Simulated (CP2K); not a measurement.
# HF/STO-3G run of Si2H6 (disilane)

What is the energy change on altering one bond length of Si2H6 (disilane) at HF/STO-3G? 

The results are computed with CP2K 2026.2.

4 further runs of the same task are left out: 2 that didn't finish, 2 set aside as unsound or not needed.

## (1) The system as given

Si2H6: 8 atoms, total charge 0, spin state singlet. As SMILES, `[SiH3][SiH3]`. The coordinates come from a PBE0-D4/def2-TZVP relaxation.

Bond lengths: Si1–Si2 2.338 Å, Si1–H3 1.488 Å, Si1–H4 1.488 Å, Si1–H5 1.488 Å, Si2–H6 1.488 Å, Si2–H7 1.488 Å, Si2–H8 1.488 Å. Some angles: Si1–Si2–H6 110.3°, Si1–Si2–H7 110.3°, Si1–Si2–H8 110.3°, Si2–Si1–H3 110.3°, Si2–Si1–H4 110.3°, Si2–Si1–H5 110.3°, H6–Si2–H7 108.7°, H6–Si2–H8 108.7°, H7–Si2–H8 108.7°, H3–Si1–H4 108.7°.

## (2) A single-point energy at HF/STO-3G

Contents of gas.inp:

```
&GLOBAL
  PROJECT_NAME gas
  RUN_TYPE ENERGY
  PRINT_LEVEL MEDIUM
&END GLOBAL

&FORCE_EVAL
  METHOD Quickstep
  &DFT
    BASIS_SET_FILE_NAME ./sto_3g.basis
    POTENTIAL_FILE_NAME POTENTIAL
    &QS
      METHOD GAPW
      EPS_DEFAULT 1.0E-10
    &END QS
    &MGRID
      CUTOFF 280
      REL_CUTOFF 50
      NGRIDS 4
    &END MGRID
    # no periodic images
    &POISSON
      PERIODIC NONE
      POISSON_SOLVER MULTIPOLE
    &END POISSON
    &SCF
      SCF_GUESS ATOMIC
      EPS_SCF 1.0E-07
      MAX_SCF 100
      ADDED_MOS 5
      &DIAGONALIZATION
        ALGORITHM STANDARD
      &END DIAGONALIZATION
      &MIXING
        METHOD DIRECT_P_MIXING
        ALPHA 0.4
      &END MIXING
    &END SCF
    &XC
      &XC_FUNCTIONAL NONE
      &END XC_FUNCTIONAL
      &HF
        FRACTION 1
        &SCREENING
          EPS_SCHWARZ 1.0E-10
        &END SCREENING
        &MEMORY
          MAX_MEMORY 1050
        &END MEMORY
      &END HF
    &END XC
    &PRINT
      &MOMENTS
        PERIODIC F
        REFERENCE COM
        MAX_MOMENT 1
      &END MOMENTS
      &MO ON
        ENERGIES T
        OCCUPATION_NUMBERS T
        NDIGITS 6
        &EACH
          QS_SCF 0
        &END EACH
        ADD_LAST NUMERIC
      &END MO
      &LOWDIN ON
      &END LOWDIN
      &HIRSHFELD OFF
      &END HIRSHFELD
    &END PRINT
  &END DFT
  &SUBSYS
    # vacuum box
    &CELL
      ABC 9.4 10.3 10.6
      PERIODIC NONE
    &END CELL
    &COORD
      Si     4.349450     5.648400     4.302900
      Si     5.053450     4.653800     6.298800
      H      5.523850     6.106400     3.512900
      H      3.577050     4.674300     3.485900
      H      3.481950     6.822300     4.589900
      H      5.828950     5.626800     7.114100
      H      5.918050     3.477700     6.011800
      H      3.878950     4.199000     7.090400
    &END COORD
    &KIND Si
      BASIS_SET STO-3G
      POTENTIAL ALL
      LEBEDEV_GRID 194
      RADIAL_GRID 100
    &END KIND
    &KIND H
      BASIS_SET STO-3G
      POTENTIAL ALL
      LEBEDEV_GRID 194
      RADIAL_GRID 100
    &END KIND
  &END SUBSYS
&END FORCE_EVAL
```

The run is started by

```sh
OMP_NUM_THREADS=1 cp2k.psmp -i gas.inp -o gas.out
```

What it wrote:

```text
CP2K| version string:                                       CP2K version 2026.2
[...]
 GLOBAL| Method name                                                        CP2K
[...]
 GLOBAL| Run type                                                         ENERGY
[...]
 DFT| Spin restricted Kohn-Sham (RKS) calculation                            RKS
 DFT| Multiplicity                                                             1
[...]
 DFT| Charge                                                                   0
[...]
 QS| Method:                                                                GAPW
[...]
 QS| Density cutoff [a.u.]:                                                140.0
[...]
 QS| Relative density cutoff [a.u.]:                                        25.0
[...]
                             - Atoms:                                          8
[...]
                             - Spherical basis functions:                     24
[...]
 Number of electrons:                                                         34
[...]
     1 P_Mix/Diag. 0.40E+00    0.5     1.07804472      -573.2453900835 -5.73E+02
[...]
    14 DIIS/Diag.  0.13E-07    0.2     0.00000001      -574.6943339461 -1.14E-12
  *** SCF run converged in    14 steps ***
[...]
  Overlap energy of the core charge distribution:               0.00000017976547
  Self energy of the core charge distribution:               -259.78365824267144
  Core Hamiltonian energy:                                   -311.48228266215290
  Hartree energy:                                              51.68268379715219
  Exchange-correlation energy:                                  0.00000000000000
  Hartree-Fock Exchange energy:                               -43.03662362807419
[...]
                     Mulliken Population Analysis
 #  Atom  Element  Kind  Atomic population                           Net charge
       1     Si       1         13.529415                              0.470585
       2     Si       1         13.529412                              0.470588
       3     H        2          1.156922                             -0.156922
       4     H        2          1.156894                             -0.156894
       5     H        2          1.156770                             -0.156770
       6     H        2          1.156893                             -0.156893
       7     H        2          1.156772                             -0.156772
       8     H        2          1.156922                             -0.156922
 # Total charge                             34.000000                 -0.000000
[...]
  Dipole moment [Debye]
    X= -0.9957568E-04 Y=  0.1113813E-03 Z=  0.1036069E-03  Total=      0.0001818
 ENERGY| Total FORCE_EVAL ( QS ) energy [hartree]           -574.694333946125766
[...]
```

Wall time 4.8 s (1 thread of Arm Neoverse V1, shared host); peak memory 0.51 GiB.

## (3) The distorted shape, same level

Contents of job.inp:

```
&force_eval
   method Quickstep
   &dft
      basis_set_file_name ./sto_3g.basis
      potential_file_name POTENTIAL
      &qs
         method GAPW
         eps_default 1.0E-10
      &end qs
      &mgrid
         cutoff 280
         rel_cutoff 50
         ngrids 4
      &end mgrid
      &poisson
         periodic NONE
         poisson_solver MULTIPOLE
      &end poisson
      &scf
         scf_guess ATOMIC
         eps_scf 1.0E-07
         max_scf 100
         added_mos 3
         &diagonalization
            algorithm STANDARD
         &end diagonalization
         &mixing
            method DIRECT_P_MIXING
            alpha 0.4
         &end mixing
      &end scf
      &xc
         &xc_functional NONE
         &end xc_functional
         &hf
            fraction 1
            &screening
               eps_schwarz 1.0E-10
            &end screening
            &memory
               max_memory 1050
            &end memory
         &end hf
      &end xc
      &print
         &moments
            periodic F
            reference COM
            max_moment 1
         &end moments
         &mo ON
            energies T
            occupation_numbers T
            ndigits 6
            &each
               qs_scf 0
            &end each
            add_last NUMERIC
         &end mo
         &lowdin ON
         &end lowdin
         &hirshfeld OFF
         &end hirshfeld
      &end print
   &end dft
   &subsys
      &cell
         abc 9.7 10.7 10.6
         periodic NONE
      &end cell
      &coord
         Si    -0.080242     0.138019    -1.091003
         Si     0.623758    -0.856581     0.904897
         H      1.094158     0.596019    -1.881003
         H     -0.852642    -0.836081    -1.908003
         H     -1.208000     1.664100    -0.717900
         H      1.399258     0.116419     1.720197
         H      1.488358    -2.032681     0.617897
         H     -0.550742    -1.311381     1.696497
      &end coord
      &topology
         &center_coordinates
         &end center_coordinates
      &end topology
      &kind Si
         basis_set STO-3G
         potential ALL
         lebedev_grid 194
         radial_grid 100
      &end kind
      &kind H
         basis_set STO-3G
         potential ALL
         lebedev_grid 194
         radial_grid 100
      &end kind
   &end subsys
&end force_eval

&global
   project job
   run_type ENERGY
   print_level MEDIUM
&end global
```

The run is started by

```sh
OMP_NUM_THREADS=1 cp2k.psmp -i job.inp > job.out 2>&1
```

What it wrote:

```text
CP2K| version string:                                       CP2K version 2026.2
[...]
 GLOBAL| Method name                                                        CP2K
[...]
 GLOBAL| Run type                                                         ENERGY
[...]
 DFT| Spin restricted Kohn-Sham (RKS) calculation                            RKS
 DFT| Multiplicity                                                             1
[...]
 DFT| Charge                                                                   0
[...]
 QS| Method:                                                                GAPW
[...]
 QS| Density cutoff [a.u.]:                                                140.0
[...]
 QS| Relative density cutoff [a.u.]:                                        25.0
[...]
                             - Atoms:                                          8
[...]
                             - Spherical basis functions:                     24
[...]
 Number of electrons:                                                         34
[...]
     1 P_Mix/Diag. 0.40E+00    0.5     1.08210135      -573.1108695758 -5.73E+02
[...]
    15 DIIS/Diag.  0.18E-07    0.3     9.7900E-09      -574.6147211833  1.14E-13
  *** SCF run converged in    15 steps ***
[...]
  Overlap energy of the core charge distribution:               0.00000014981023
  Self energy of the core charge distribution:               -259.78365824267144
  Core Hamiltonian energy:                                   -311.52515509403946
  Hartree energy:                                              51.73887191865104
  Exchange-correlation energy:                                  0.00000000000000
  Hartree-Fock Exchange energy:                               -42.96776981732660
[...]
                     Mulliken Population Analysis
 #  Atom  Element  Kind  Atomic population                           Net charge
       1     Si       1         13.542820                              0.457180
       2     Si       1         13.525033                              0.474967
       3     H        2          1.152788                             -0.152788
       4     H        2          1.152792                             -0.152792
       5     H        2          1.163040                             -0.163040
       6     H        2          1.154452                             -0.154452
       7     H        2          1.154565                             -0.154565
       8     H        2          1.154510                             -0.154510
 # Total charge                             34.000000                  0.000000
[...]
  Dipole moment [Debye]
    X=  0.2887476E+00 Y= -0.3914206E+00 Z= -0.4327444E-01  Total=      0.4883216
 ENERGY| Total FORCE_EVAL ( QS ) energy [hartree]           -574.614721183343249
[...]
```

Run time: 5.4 s. Hardware: 1 thread of Arm Neoverse V1, shared host; peak memory 0.53 GiB.

## (4) Summary of results

At HF/STO-3G:

```
                                                          quantity          value
                                         first shape: total energy  -574.69433 Eh
                                        first shape: dipole moment         0.00 D
                                          first shape: HOMO energy       -8.73 eV
                                          first shape: LUMO energy       11.04 eV
                                        first shape: HOMO–LUMO gap       19.78 eV
                                     distorted shape: total energy  -574.61472 Eh
                                    distorted shape: dipole moment         0.49 D
                                      distorted shape: HOMO energy       -8.33 eV
                                      distorted shape: LUMO energy        8.52 eV
                                    distorted shape: HOMO–LUMO gap       16.85 eV
energy change with the Si1–H5 bond stretched from 1.488 to 1.934 Å       2.166 eV
```

With the Si1–H5 bond stretched from 1.488 to 1.934 Å the energy rises by 2.17 eV (209 kJ/mol). The first shape isn't relaxed at this level, so the change isn't measured from a minimum. The minimal basis adds a large error of its own.
